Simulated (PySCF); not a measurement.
Molecule: methylamine (CN, CH₅N).

Mapped SMILES: `[CH3:1][NH2:2]`. Hydrogens are named by the atom that carries them.

Geometry PBE0-D3(BJ)/def2-SVP throughout; GIAO in PySCF 2.14, gas phase, one conformer, non-relativistic; equivalent atoms averaged; basis pcSseg-2.

(1) How do the absolute shieldings σ depend on the functional? (ppm; last column core-seconds on shared hosts with different chips, so compare them loosely; the GGAs took longer than the global hybrids here, which isn't the general rule, and the cause wasn't traced)

(2) Which nucleus moves most, in ppm?

Results:

(1) 
| functional | kind | C1 | N2 | H(C1) | H(N2) | core-s |
| --- | --- | --- | --- | --- | --- | --- |
| HF | Hartree–Fock | 161.2 | 248.7 | 29.33 | 31.36 | 1.8 |
| LDA | LDA | 148.2 | 244.0 | 28.09 | 30.77 | 4.7 |
| PBE | GGA | 145.8 | 237.0 | 28.52 | 31.14 | 5.6 |
| BLYP | GGA | 140.4 | 230.7 | 28.64 | 31.25 | 6 |
| BP86 | GGA | 145.5 | 236.6 | 28.60 | 31.20 | 5.6 |
| OPBE | GGA | 150.9 | 240.6 | 28.64 | 31.19 | 5.7 |
| KT2 | GGA | 149.0 | 237.1 | 28.55 | 31.14 | 5.8 |
| KT3 | GGA | 147.3 | 233.9 | 28.72 | 31.25 | 6.4 |
| B97-D | GGA | 144.9 | 234.4 | 28.73 | 31.28 | 5.7 |
| B3LYP | global hybrid | 145.9 | 236.3 | 28.78 | 31.24 | 4.4 |
| PBE0 | global hybrid | 151.8 | 242.8 | 28.74 | 31.16 | 4.1 |
| mPW1PW91 | global hybrid | 151.0 | 241.7 | 28.80 | 31.21 | 4.2 |
| WP04 | global hybrid | 137.8 | 225.2 | 29.23 | 31.35 | 4.4 |
| B97-2 | global hybrid | 150.7 | 240.4 | 28.85 | 31.25 | 4 |
| BHandHLYP | global hybrid | 152.4 | 242.2 | 28.97 | 31.23 | 4.1 |
| CAM-B3LYP | range-separated hybrid | 150.4 | 242.3 | 28.77 | 31.16 | 4.8 |
| wB97X-D | range-separated hybrid | 152.2 | 243.3 | 28.88 | 31.24 | 5.2 |
| LC-wPBE | range-separated hybrid | 157.3 | 250.2 | 28.91 | 31.22 | 6.6 |

(2) N2 (amine nitrogen): from 225.2 ppm with WP04 to 250.2 ppm with LC-wPBE. The smallest spread is 0.59 ppm, at H(N2). Proton shifts span only some 12 ppm, so a few tenths of a ppm matter as much there as several ppm in carbon.

Hardware for the timed runs behind this: one thread of Intel Xeon 6975P-C (where recorded). Some machines were shared with other jobs.
